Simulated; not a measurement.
A run for the program: R-wB97M-V/def2-TZVPPD on CH4O (SMILES CO). Files ending in .json are basis or fitting sets from the Basis Set Exchange.

Input:
```yaml
crystal:
  periodic: [false, false, false]
  atoms:
    - {symbol: C, position_ang: [0.16988612, 0.13220441, 3.92731266]}
    - {symbol: O, position_ang: [-0.75889389, -0.39812620, 2.97552727]}
    - {symbol: H, position_ang: [0.43911508, 1.16520220, 3.69328375]}
    - {symbol: H, position_ang: [1.06226126, -0.48662219, 3.86597006]}
    - {symbol: H, position_ang: [-0.23354958, 0.07621794, 4.94084420]}
    - {symbol: H, position_ang: [-1.56388043, 0.13110700, 2.98615699]}
basis:
  gaussian:
    orbitals: def2-TZVPPD.json
hamiltonian:
  xc: {name: wB97M-V}
scf: {lower_state_search: off}
```

The head of its log:

```
WARN dft: RAYON_NUM_THREADS=1 ignored (pool sized by the plan → 1); use --threads N
Functional definition: wB97M-V
these checks for a lower state are left out or cut short: stability, starts, cluster_reference, orbital_swaps, neighbouring_geometries, increment
integrals: 0.04 GiB planned
594 factors; their error is unknown
integrals: 0.08 GiB planned
203 factors; integrals over basis functions are off by at most 2.6e-5 eV
mean field: 0.57 GiB planned
mean field evaluation 1: about -3145.9497 eV, gradient 4.1e1 eV
mean field evaluation 2: about -3146.0810 eV, gradient 4.2e1 eV
```

### Question
What total energy does the run end on?

### Answer
-115.7196 hartree.
